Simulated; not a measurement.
# Al2H3+ (triplet): inputs that go wrong

3 inputs are run for Al2H3+ (triplet) as typed; the log has to tell whether the result can be used and what must change.

Program: an electronic-structure code, Gaussian basis. Level of theory: the settings change from run to run. These are calculated values, not measurements.

24 further runs of the same task are left out: 2 for a known fault of the program, 8 that didn't finish, 14 set aside as unsound or not needed.

## 1. What is computed

The geometry is a PBE0/def2-TZVP stationary point (not a proven minimum) of the parent state, kept for this charge and spin.

5 atoms, charge 1, spin multiplicity 3.

Atoms are counted from 1 here; the program's logs count them from 0.

Bond lengths: Al1–Al2 2.456 Å, Al1–H3 1.587 Å, Al1–H4 1.587 Å, Al2–H5 1.589 Å. Angles: Al2–Al1–H3 117.8°, Al2–Al1–H4 117.8°, H3–Al1–H4 124.5°, Al1–Al2–H5 180.0°.

## 2. Attempt 1

The input, in.yaml:

```yaml
crystal:
  periodic: [false, false, false]
  atoms:
    - {symbol: Al, position_ang: [0.000000, 0.000000, 1.208018]}
    - {symbol: Al, position_ang: [0.000000, 0.000000, -1.247506]}
    - {symbol: H, position_ang: [0.000000, 1.404177, 1.946978]}
    - {symbol: H, position_ang: [0.000000, -1.404176, 1.946978]}
    - {symbol: H, position_ang: [0.000000, 0.000000, -2.836903]}
basis:
  gaussian: {orbitals: STO-3G}
total_charge: 1
magnetization: {spin_polarized: false, initial_magnetization: 2}
hamiltonian: {xc: pbe0}
correlation: {active_space: {window: {electrons: 4, orbitals: 4}}}
```

On the command line:

```bash
$ dft run in.yaml --threads 1 --pin off --events-out ev --progress --plain --max-ram 2393MiB
```

What it wrote:

```text
Error: invalid value for `correlation.active_space`: it starts from restricted Hartree–Fock orbitals; set hamiltonian.xc: hf without magnetization.spin_polarized
```

Wall time 0.03 s (1 thread of Arm Neoverse V2, shared host).

**Diagnosis.** The run was refused. An active space is asked on a functional's orbitals. To mend it, start from Hartree-Fock.

## 3. Attempt 2

The input, in.yaml:

```yaml
crystal:
  periodic: [false, false, false]
  atoms:
    - {symbol: Al, position_ang: [0.000000, 0.000000, 1.208018]}
    - {symbol: Al, position_ang: [0.000000, 0.000000, -1.247506]}
    - {symbol: H, position_ang: [0.000000, 1.404177, 1.946978]}
    - {symbol: H, position_ang: [0.000000, -1.404176, 1.946978]}
    - {symbol: H, position_ang: [0.000000, 0.000000, -2.836903]}
basis:
  gaussian: {orbitals: "6-31G*"}
total_charge: 1
magnetization: {spin_polarized: true, initial_magnetization: 2}
hamiltonian: {xc: {name: r2SCAN}}
correlation: {method: bccd_t, electrons: outside_noble_gas}
accuracy: high
symmetry: c1
```

Launched as before.

What it wrote:

```text
Error: YAML parse error: error: line 16 column 1: unknown field `symmetry`, expected one of crystal, accuracy, basis, kpoints, hamiltonian, magnetization, projection, total_charge, correlation, batch, efield, external_charges, scf, relax, neb, saddle, md, ramp, phonons, dielectric, real_time, elastic, magnetic_configurations, gw, evaluate, workflow, output, checkpoint, execution
  --> <input>:16:1
   |
14 | correlation: {method: bccd_t, electrons: outside_noble_gas}
15 | accuracy: high
16 | symmetry: c1
   | ^ unknown field `symmetry`, expected one of crystal, accuracy, basis, kpoints, hamiltonian, magnetization, projection, total_charge, correlation, batch, efield, external_charges, scf, relax, neb, saddle, md, ramp, phonons, dielectric, real_time, elastic, magnetic_configurations, gw, evaluate, workflow, output, checkpoint, execution
```

It took 0.03 s on 1 thread of Arm Neoverse V2, shared host.

Diagnosis: The run was refused. The input holds a key that the program doesn't read here. To mend it, remove it or spell it as the reference does.

## 4. Attempt 3

The input, in.yaml:

```yaml
crystal:
  periodic: [false, false, false]
  atoms:
    - {symbol: Al, position_ang: [0.000000, 0.000000, 1.208018]}
    - {symbol: Al, position_ang: [0.000000, 0.000000, -1.247506]}
    - {symbol: H, position_ang: [0.000000, 1.404177, 1.946978]}
    - {symbol: H, position_ang: [0.000000, -1.404176, 1.946978]}
    - {symbol: H, position_ang: [0.000000, 0.000000, -2.836903]}
basis:
  gaussian: {orbitals: cc-pVDZ, fitting: {mean_field: def2-universal-jkfit}}
total_charge: 1
magnetization: {spin_polarized: false, initial_magnetization: 2}
hamiltonian: {xc: pbe0}
correlation: {method: sc_nevpt2, electrons: valence, active_space: {window: {electrons: 4, orbitals: 4}}}
```

Same command.

What it wrote:

```text
Error: invalid value for `correlation.active_space`: it starts from restricted Hartree–Fock orbitals; set hamiltonian.xc: hf without magnetization.spin_polarized
```

Wall time 0.03 s (1 thread of Arm Neoverse V2, shared host).

What is wrong: The run was refused. An active space is asked on a functional's orbitals. Cure: start from Hartree-Fock.

## 5. How the runs ended

| attempt | level | ended | cause | time |
| --- | --- | --- | --- | --- |
| 1 | CASSCF(4,4)/STO-3G | refused | an active space is asked on a functional's orbitals | 0.03 s |
| 2 | BCCD(T)/6-31G* | refused | the input holds a key that the program doesn't read here | 0.03 s |
| 3 | NEVPT2(4,4)/cc-pVDZ | refused | an active space is asked on a functional's orbitals | 0.03 s |

3 refused.
